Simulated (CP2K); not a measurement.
# C3H3N (SMILES C=C=C=N) at MNDOD

Aim: the vertical electron affinity of C3H3N at MNDOD, from 2 runs. 

The results are computed with CP2K 2026.2.

4 further runs of the same task are left out: 2 that didn't finish, 2 set aside as unsound or not needed.

## Step 1: The system as given

The species is C3H3N (7 atoms), meant as a singlet with charge 0. SMILES: `C=C=C=N`. The shape is that of a PBE0-D4/def2-TZVP optimisation.

Bond lengths: C1–C2 1.309 Å, C2–C3 1.271 Å, C3–N4 1.232 Å, C1–H5 1.088 Å, C1–H6 1.088 Å, N4–H7 1.020 Å. Angles: C1–C2–C3 177.6°, C2–C3–N4 173.2°, C2–C1–H5 121.6°, C2–C1–H6 121.8°, C3–N4–H7 114.3°, H5–C1–H6 116.6°.

## Step 2: Energy and forces at MNDOD

run.inp

```
&FORCE_EVAL
    METHOD Quickstep
    &DFT
        &QS
            METHOD MNDOD
            EPS_DEFAULT 1.0E-10
            &SE
                &COULOMB
                    CUTOFF [angstrom] 50
                    RC_RANGE [angstrom] 0
                &END
                &EXCHANGE
                    CUTOFF [angstrom] 50
                    RC_RANGE [angstrom] 0
                &END
            &END
        &END
        &POISSON
            PERIODIC NONE
            POISSON_SOLVER ANALYTIC
        &END
        &SCF
            SCF_GUESS ATOMIC
            EPS_SCF 1.0E-06
            MAX_SCF 50
            &OT
                MINIMIZER DIIS
                PRECONDITIONER FULL_ALL
            &END
            &OUTER_SCF
                EPS_SCF 1.0E-06
                MAX_SCF 8
            &END
        &END
        &PRINT
            &MOMENTS
                PERIODIC F
                REFERENCE COM
                MAX_MOMENT 1
            &END
            &MO_CUBES
                NLUMO 1
                NHOMO -1
                WRITE_CUBE F
            &END
            &HIRSHFELD OFF
            &END
        &END
    &END
    &SUBSYS
        &CELL
            ABC 13.5 13.8 11.8
            PERIODIC NONE
        &END
        &COORD
            C     -0.970200     1.187600     0.151400
            C     -0.171400     0.177200    -0.082700
            C      0.618000    -0.803600    -0.258300
            N      1.342100    -1.751000    -0.567800
            H     -1.568900     1.635800    -0.638700
            H     -1.070400     1.622200     1.143700
            H      1.882100    -2.136400     0.206800
        &END
        &TOPOLOGY
            &CENTER_COORDINATES
            &END
        &END
    &END
    &PRINT
        &FORCES ON
        &END
    &END
&END
&GLOBAL
    PROJECT_NAME run
    RUN_TYPE ENERGY_FORCE
    PRINT_LEVEL MEDIUM
&END
```

Run with:

```console
$ OMP_NUM_THREADS=1 cp2k.psmp -i run.inp -o run.out
```

What it wrote:

```text
CP2K| version string:                                       CP2K version 2026.2
[...]
 GLOBAL| Method name                                                        CP2K
[...]
 GLOBAL| Run type                                                   ENERGY_FORCE
[...]
                             - Atoms:                                          7
[...]
                             - Spherical basis functions:                     19
[...]
 Number of electrons:                                                         20
[...]
     1 OT DIIS     0.15E+00    0.0     0.51085903       -18.2309250627 -1.82E+01
[...]
    11 OT DIIS     0.15E+00    0.0     0.00000048       -23.1657696859 -1.80E-10
  *** SCF run converged in    11 steps ***
  Core-core repulsion energy [eV]:                           1047.14441207857271
  Core Hamiltonian energy [eV]:                              -985.85039400719245
  Two-electron integral energy [eV]:                        -1383.33333865216400
  Electronic energy [eV]:                                   -1677.51706333327434
  Total energy [eV]:                                         -630.37265125470162
  Atomic reference energy [eV]:                               633.69653309004616
  Heat of formation [kcal/mol]:                                76.65054212455044
[...]
 SE_DIPOLE| Moment [Debye]          0.52268240      -1.13636168      -1.64101450
 SE_DIPOLE| Derivative [a.u.]       0.00000000       0.00000000       0.00000000
 *** WARNING in qs_scf_post_se.F:140 :: Printing of MO cube files not ***
 *** implemented for Semi-Empirical method.                           ***
 ENERGY| Total FORCE_EVAL ( QS ) energy [hartree]            -23.165769685875112
 FORCES| Atomic forces [hartree/bohr]
 FORCES|   Atom     x               y               z               |f|
 FORCES|      1  4.58795333E-03 -6.77159648E-03 -4.27050003E-03   9.22718837E-03
 FORCES|      2 -5.00685440E-03  7.58625205E-03  5.33531015E-03   1.05397033E-02
 FORCES|      3 -1.71615025E-02  2.17669393E-02  5.22629550E-03   2.82069314E-02
 FORCES|      4  2.52917535E-02 -2.97245706E-02 -2.30790254E-04   3.90291705E-02
 FORCES|      5 -2.59078971E-03  3.19995839E-03  4.51178362E-04   4.14191827E-03
 FORCES|      6 -2.01018979E-03  2.71513902E-03  1.11507578E-03   3.55756052E-03
 FORCES|      7 -3.11037039E-03  1.22787828E-03 -7.62656950E-03   8.32746368E-03
 FORCES| Sum     6.10622664E-16  6.24500451E-16 -4.16333634E-17
 FORCES| Total atomic force                                       8.74410766E-16
[...]
```

Run time: 1.1 s. Hardware: 1 thread of Arm Neoverse N1, shared host; peak memory 0.14 GiB.

## Step 3: The doublet anion, same level

molecule.inp

```
&GLOBAL
 PROJECT_NAME molecule
 RUN_TYPE ENERGY_FORCE
 PRINT_LEVEL MEDIUM
&END GLOBAL

&FORCE_EVAL
 METHOD QUICKSTEP
 &DFT
  CHARGE -1
  MULTIPLICITY 2
  LSD T
  &QS
   METHOD MNDOD
   EPS_DEFAULT 1.0E-10
   &SE
    &COULOMB
     CUTOFF [angstrom] 50
     RC_RANGE [angstrom] 0
    &END COULOMB
    &EXCHANGE
     CUTOFF [angstrom] 50
     RC_RANGE [angstrom] 0
    &END EXCHANGE
   &END SE
  &END QS
  &POISSON
   PERIODIC NONE
   POISSON_SOLVER ANALYTIC
  &END POISSON
  &SCF
   SCF_GUESS ATOMIC
   EPS_SCF 1.0E-06
   MAX_SCF 50
   &OT
    MINIMIZER DIIS
    PRECONDITIONER FULL_SINGLE_INVERSE
   &END OT
   &OUTER_SCF
    EPS_SCF 1.0E-06
    MAX_SCF 10
   &END OUTER_SCF
  &END SCF
  &PRINT
   &MOMENTS
    PERIODIC F
    REFERENCE COM
    MAX_MOMENT 1
   &END MOMENTS
   &MO_CUBES
    NLUMO 1
    NHOMO -1
    WRITE_CUBE F
   &END MO_CUBES
   &HIRSHFELD OFF
   &END HIRSHFELD
  &END PRINT
 &END DFT
 &SUBSYS
  &CELL
   ABC 13.5 13.8 11.8
   PERIODIC NONE
  &END CELL
  &COORD
   C     -0.970200     1.187600     0.151400
   C     -0.171400     0.177200    -0.082700
   C      0.618000    -0.803600    -0.258300
   N      1.342100    -1.751000    -0.567800
   H     -1.568900     1.635800    -0.638700
   H     -1.070400     1.622200     1.143700
   H      1.882100    -2.136400     0.206800
  &END COORD
  &TOPOLOGY
   &CENTER_COORDINATES
   &END CENTER_COORDINATES
  &END TOPOLOGY
 &END SUBSYS
 &PRINT
  &FORCES ON
  &END FORCES
 &END PRINT
&END FORCE_EVAL
```

Run with:

```console
$ OMP_NUM_THREADS=1 cp2k.psmp -i molecule.inp > molecule.out 2>&1
```

What it wrote:

```text
CP2K| version string:                                       CP2K version 2026.2
[...]
 GLOBAL| Method name                                                        CP2K
[...]
 GLOBAL| Run type                                                   ENERGY_FORCE
[...]
                             - Atoms:                                          7
[...]
                             - Spherical basis functions:                     19
[...]
 Number of electrons:                                                         11
[...]
     1 OT DIIS     0.80E-01    0.0     0.19132448       -18.3150425552 -1.83E+01
[...]
     7 OT DIIS     0.80E-01    0.0     0.00000085       -23.1880222007 -1.54E-09
  *** SCF run converged in     7 steps ***
  Core-core repulsion energy [eV]:                           1047.14441207857271
  Core Hamiltonian energy [eV]:                             -1021.52291804480251
  Two-electron integral energy [eV]:                        -1313.19933402108313
  Electronic energy [eV]:                                   -1678.12258505534396
  Total energy [eV]:                                         -630.97817297677125
  Atomic reference energy [eV]:                               633.69653309004616
  Heat of formation [kcal/mol]:                                62.68687838317138
[...]
 SE_DIPOLE| Moment [Debye]          0.09531964      -0.53020916      -1.31112994
 SE_DIPOLE| Derivative [a.u.]       0.00000000       0.00000000       0.00000000
 *** WARNING in qs_scf_post_se.F:140 :: Printing of MO cube files not ***
 *** implemented for Semi-Empirical method.                           ***
 ENERGY| Total FORCE_EVAL ( QS ) energy [hartree]            -23.188022201239058
 FORCES| Atomic forces [hartree/bohr]
 FORCES|   Atom     x               y               z               |f|
 FORCES|      1 -2.92286242E-02  3.60795847E-02  5.81580019E-03   4.67960728E-02
 FORCES|      2  6.07869152E-02 -7.48515184E-02 -1.14403695E-02   9.71013951E-02
 FORCES|      3 -9.01833010E-02  1.16242309E-01  3.31603603E-02   1.50814163E-01
 FORCES|      4  6.99381495E-02 -9.00462842E-02 -2.53977650E-02   1.16810635E-01
 FORCES|      5 -3.07424508E-03  4.13545391E-03  1.66439577E-03   5.41508773E-03
 FORCES|      6 -2.99577892E-03  3.66686522E-03  4.64754214E-04   4.75779238E-03
 FORCES|      7 -5.24311555E-03  4.77358938E-03 -4.26717601E-03   8.27563939E-03
 FORCES| Sum     3.19189120E-16  2.77555756E-16  1.24900090E-16
 FORCES| Total atomic force                                       4.41042996E-16
[...]
```

It took 2.6 s on 1 thread of Arm Neoverse N1, shared host; peak memory 0.14 GiB.

## Step 4: What came out

Level: MNDOD.

| quantity | value |
| --- | --- |
| singlet C3H3N: total energy | -23.16577 Eh |
| singlet C3H3N: dipole moment | 2.06 D |
| singlet C3H3N: heat of formation at this unrelaxed shape | 76.7 kcal/mol |
| singlet C3H3N: largest force on an atom | 2.007 eV/Å |
| doublet anion: total energy | -23.18802 Eh |
| doublet anion: heat of formation at this unrelaxed shape | 62.7 kcal/mol |
| doublet anion: largest force on an atom | 7.755 eV/Å |
| vertical electron affinity (to the doublet anion) | 0.606 eV |

In words: At fixed nuclei the extra electron is bound by 0.61 eV (58.4 kJ/mol). The largest force (singlet C3H3N) is 2.01 eV/Å: the shape isn't a stationary point for this species at this level. A minimal valence basis can't be trusted even for the sign of an electron affinity.
